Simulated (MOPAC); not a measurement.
# PM6-ORG (COSMO dichloromethane) run of C2H3FS (SMILES F/C=C\S)

Aim: the adiabatic ionisation energy of C2H3FS at PM6-ORG (COSMO dichloromethane), from 2 runs. 

The calculation is run with MOPAC 23.2.5.

6 further runs of the same task are left out: 4 that didn't finish, 2 set aside as unsound or not needed.

## 1. Starting point

The species is C2H3FS (7 atoms), meant as a singlet with charge 0. SMILES: `F/C=C\S`. The shape is that of a GFN2-xTB optimisation. This is one conformer, not always the lowest. The run starts from this shape.

Bond lengths: F1–C2 1.348 Å, C2–C3 1.324 Å, C3–S4 1.748 Å, C2–H5 1.078 Å, C3–H6 1.076 Å, S4–H7 1.332 Å. Angles: F1–C2–C3 122.4°, C2–C3–S4 126.5°, F1–C2–H5 112.5°, C3–C2–H5 125.0°, C2–C3–H6 120.1°, S4–C3–H6 113.4°, C3–S4–H7 96.0°.

## 2. A geometry optimisation at PM6-ORG (COSMO dichloromethane)

Contents of mol.xyz:

```xyz
7

F     -0.758430    -1.003050    -1.109270
C     -0.579590    -0.674350     0.186180
C      0.218940     0.312000     0.565040
S      1.162240     1.344980    -0.482560
H     -1.152320    -1.298120     0.853240
H      0.334070     0.542340     1.610080
H      0.775090     0.776200    -1.622700
```

Contents of job.py:

```python
from ase.calculators.mopac import MOPAC
from ase.optimize import BFGS
from ase.io import read

mol = read("mol.xyz")
calc = MOPAC(label="job", method="PM6-ORG", task="1SCF GRADIENTS EPS=8.93 AUX(PRECISION=6) THREADS=1")
mol.calc = calc
opt = BFGS(mol, trajectory="opt.traj")
done = opt.run(fmax=0.05, steps=80)
print("converged:", done)
energy = mol.get_potential_energy()
print("energy / eV: %.6f" % energy)
print("forces (eV/A):")
for sym, f in zip(mol.get_chemical_symbols(), mol.get_forces()):
    print(f"{sym:2s} {f[0]:10.5f} {f[1]:10.5f} {f[2]:10.5f}")
print("dipole (e A):", mol.get_dipole_moment().round(4))
print("final positions (A):")
for atom in mol:
    print(f"{atom.symbol:2s} {atom.x:11.6f} {atom.y:11.6f} {atom.z:11.6f}")
```

On the command line:

```
export ASE_MOPAC_COMMAND="mopac PREFIX.mop > /dev/null 2>&1"
python job.py
```

The log of the run:

```text
Step          Energy          fmax
BFGS:    0        -1.582429        1.438405
BFGS:    1        -1.564355        2.355304
BFGS:    2        -1.601019        0.705063
BFGS:    3        -1.612064        0.423978
BFGS:    4        -1.622077        1.223699
BFGS:    5        -1.639638        0.351919
BFGS:    6        -1.641385        0.213942
BFGS:    7        -1.642561        0.110406
BFGS:    8        -1.643945        0.098384
BFGS:    9        -1.644479        0.109483
BFGS:   10        -1.644784        0.081142
BFGS:   11        -1.644850        0.047420
converged: True
energy / eV: -1.644850
forces (eV/A):
F    -0.02849   -0.03339    0.01795
C     0.00893    0.00969   -0.01544
C    -0.02488   -0.03136    0.00860
S     0.00673    0.00087   -0.00517
H     0.01639    0.01980   -0.01614
H     0.00620    0.00690    0.00583
H     0.01512    0.02748    0.00437
dipole (e A): [-0.1628 -0.1763  0.1984]
final positions (A):
F    -0.749502   -0.989775   -1.076827
C    -0.595300   -0.690178    0.219345
C     0.212975    0.305738    0.580891
S     1.143983    1.319123   -0.491017
H    -1.190491   -1.344493    0.838470
H     0.353707    0.567244    1.627813
H     0.824628    0.832342   -1.698665
```

The calculator wrote job.mop:

```
PM6-ORG 1SCF GRADIENTS EPS=8.93 AUX(PRECISION=6) THREADS=1 DISP RELSCF=0.0001 
Title: ASE calculation

 F  -0.7495022093276543 1 -0.9897748271923525 1 -1.0768271075495857 1
 C  -0.5952996061217264 1 -0.6901783391438703 1 0.21934532189168665 1
 C  0.21297517948111064 1 0.3057377451861996 1 0.5808914393617332 1
 S  1.1439829404216961 1 1.3191227753682837 1 -0.4910173507888278 1
 H  -1.190491488995649 1 -1.3444931741598893 1 0.838469737710343 1
 H  0.35370670353433326 1 0.5672438469592799 1 1.627812529013056 1
 H  0.8246284796796193 1 0.832341970604333 1 -1.698664566585417 1
```

It took 1.3 s on 1 thread of Intel Xeon Platinum 8259CL at 2.50GHz (Skylake/Cascade Lake), shared host.

The path in brief:

| step | energy from the first frame kept (eV) | largest force (eV/Å) |
| --- | --- | --- |
| 0 | 0.0000 | 1.4384 |
| 1 | 0.0181 | 2.3553 |
| 2 | -0.0186 | 0.7051 |
| 3 | -0.0296 | 0.4240 |
| 4 | -0.0396 | 1.2237 |
| 5 | -0.0572 | 0.3519 |
| 6 | -0.0590 | 0.2139 |
| 7 | -0.0601 | 0.1104 |
| 8 | -0.0615 | 0.0984 |
| 9 | -0.0620 | 0.1095 |
| 10 | -0.0624 | 0.0811 |
| 11 | -0.0624 | 0.0474 |

After the run. Bond lengths: F1–C2 1.339 Å, C2–C3 1.333 Å, C3–S4 1.744 Å, C2–H5 1.080 Å, C3–H6 1.088 Å, S4–H7 1.341 Å. Angles: F1–C2–C3 120.0°, C2–C3–S4 126.2°, F1–C2–H5 110.9°, C3–C2–H5 129.2°, C2–C3–H6 121.3°, S4–C3–H6 112.5°, C3–S4–H7 102.4°.

## 3. The doublet cation

mol.xyz is that of step 2.

Contents of calc.py:

```python
from ase.calculators.mopac import MOPAC
from ase.optimize import BFGS
from ase.io import read

atoms = read("mol.xyz")
calc = MOPAC(label="job", method="PM6-ORG", task="1SCF GRADIENTS EPS=8.93 AUX(PRECISION=9) THREADS=1 UHF DOUBLET", charge=1)
atoms.calc = calc
opt = BFGS(atoms, trajectory="opt.traj")
done = opt.run(fmax=0.05, steps=80)
print("converged:", done)
epot = atoms.get_potential_energy()
print("E =", round(epot, 6), "eV")
print("forces (eV/A):")
for sym, f in zip(atoms.get_chemical_symbols(), atoms.get_forces()):
    print(f"{sym:2s} {f[0]:10.5f} {f[1]:10.5f} {f[2]:10.5f}")
print("dipole (e A):", atoms.get_dipole_moment().round(4))
print("final positions (A):")
for atom in atoms:
    print(f"{atom.symbol:2s} {atom.x:11.6f} {atom.y:11.6f} {atom.z:11.6f}")
```

On the command line:

```
export ASE_MOPAC_COMMAND="mopac PREFIX.mop > /dev/null 2>&1"
python calc.py
```

The log of the run:

```text
Step          Energy          fmax
BFGS:    0         4.524095        3.622845
BFGS:    1         4.456685        2.668205
BFGS:    2         4.394809        0.668589
BFGS:    3         4.386465        0.347660
BFGS:    4         4.382197        0.323525
BFGS:    5         4.373982        0.243288
BFGS:    6         4.370345        0.229639
BFGS:    7         4.366709        0.122311
BFGS:    8         4.365440        0.087448
BFGS:    9         4.364660        0.079736
BFGS:   10         4.364289        0.116643
BFGS:   11         4.364251        0.131592
BFGS:   12         4.363421        0.098825
BFGS:   13         4.362905        0.092966
BFGS:   14         4.362511        0.087474
BFGS:   15         4.361774        0.078481
BFGS:   16         4.360860        0.070632
BFGS:   17         4.359995        0.042619
converged: True
E = 4.359995 eV
forces (eV/A):
F     0.01192    0.00874   -0.03997
C     0.00859    0.00938   -0.02171
C    -0.01315   -0.01729   -0.00217
S    -0.00122    0.00032    0.01069
H    -0.00444   -0.00398    0.03832
H    -0.00593   -0.00201    0.02428
H     0.00422    0.00483   -0.00944
dipole (e A): [0.5386 0.6537 0.126 ]
final positions (A):
F    -0.786350   -1.035014   -1.066434
C    -0.605159   -0.704390    0.199759
C     0.231590    0.324789    0.524029
S     1.140299    1.325222   -0.450188
H    -1.181613   -1.331902    0.865668
H     0.333706    0.542197    1.596418
H     0.867527    0.879096   -1.669242
```

The calculator wrote job.mop:

```
PM6-ORG 1SCF GRADIENTS EPS=8.93 AUX(PRECISION=9) THREADS=1 UHF DOUBLET DISP RELSCF=0.0001 CHARGE=1 
Title: ASE calculation

 F  -0.7863495352644784 1 -1.0350137682500475 1 -1.066434366413341 1
 C  -0.6051594827554038 1 -0.7043896397620987 1 0.19975922930187995 1
 C  0.2315901828829986 1 0.32478946629515687 1 0.5240291379207043 1
 S  1.1402991313817912 1 1.3252222557084183 1 -0.45018823580720113 1
 H  -1.1816129163120856 1 -1.3319017265050765 1 0.8656681744249575 1
 H  0.33370574531428937 1 0.542197301970865 1 1.5964184121617504 1
 H  0.8675268602337796 1 0.8790961285131015 1 -1.6692423617877556 1
```

Run time: 2 s. Hardware: 1 thread of Intel Xeon Platinum 8259CL at 2.50GHz (Skylake/Cascade Lake), shared host.

Steps, from the record of the run:

| step | energy from the first frame kept (eV) | largest force (eV/Å) |
| --- | --- | --- |
| 0 | 0.0000 | 3.6228 |
| 1 | -0.0674 | 2.6682 |
| 2 | -0.1293 | 0.6686 |
| 3 | -0.1376 | 0.3477 |
| 4 | -0.1419 | 0.3235 |
| 5 | -0.1501 | 0.2433 |
| 6 | -0.1537 | 0.2296 |
| 7 | -0.1574 | 0.1223 |
| 8 | -0.1587 | 0.0874 |
| 9 | -0.1594 | 0.0797 |
| 10 | -0.1598 | 0.1166 |
| 11 | -0.1598 | 0.1316 |
| 12 | -0.1607 | 0.0988 |
| 13 | -0.1612 | 0.0930 |
| 14 | -0.1616 | 0.0875 |
| 15 | -0.1623 | 0.0785 |
| 16 | -0.1632 | 0.0706 |
| 17 | -0.1641 | 0.0426 |

After the run. Bond lengths: F1–C2 1.321 Å, C2–C3 1.365 Å, C3–S4 1.666 Å, C2–H5 1.081 Å, C3–H6 1.099 Å, S4–H7 1.326 Å. Angles: F1–C2–C3 120.0°, C2–C3–S4 130.4°, F1–C2–H5 111.8°, C3–C2–H5 128.2°, C2–C3–H6 116.0°, S4–C3–H6 113.6°, C3–S4–H7 102.9°.

## 4. What came out

At PM6-ORG (COSMO dichloromethane):

```
                                                               quantity           value
                                singlet C2H3FS: total energy at the end    -34.06740 Eh
                                          singlet C2H3FS: dipole moment          1.50 D
                                            singlet C2H3FS: HOMO energy        -8.87 eV
                                            singlet C2H3FS: LUMO energy        -0.25 eV
                                          singlet C2H3FS: HOMO–LUMO gap         8.62 eV
                                      singlet C2H3FS: dispersion energy   -31.11 kJ/mol
                                      singlet C2H3FS: heat of formation  -37.9 kcal/mol
                                doublet cation: total energy at the end    -33.84702 Eh
                             doublet cation: HOMO energy (over α and β)       -10.12 eV
                                      doublet cation: dispersion energy   -30.41 kJ/mol
                                      doublet cation: heat of formation  100.5 kcal/mol
                                                   doublet cation: ⟨S²⟩           0.848
adiabatic ionisation energy (to the doublet cation, no zero-point term)        6.005 eV
```

What this shows: The adiabatic ionisation energy (to the doublet cation, no zero-point term) is 6.00 eV (579 kJ/mol). The optimisation (singlet C2H3FS) took 11 steps and changed the energy by -0.062 eV. The optimisation (doublet cation) took 17 steps and changed the energy by -0.164 eV.
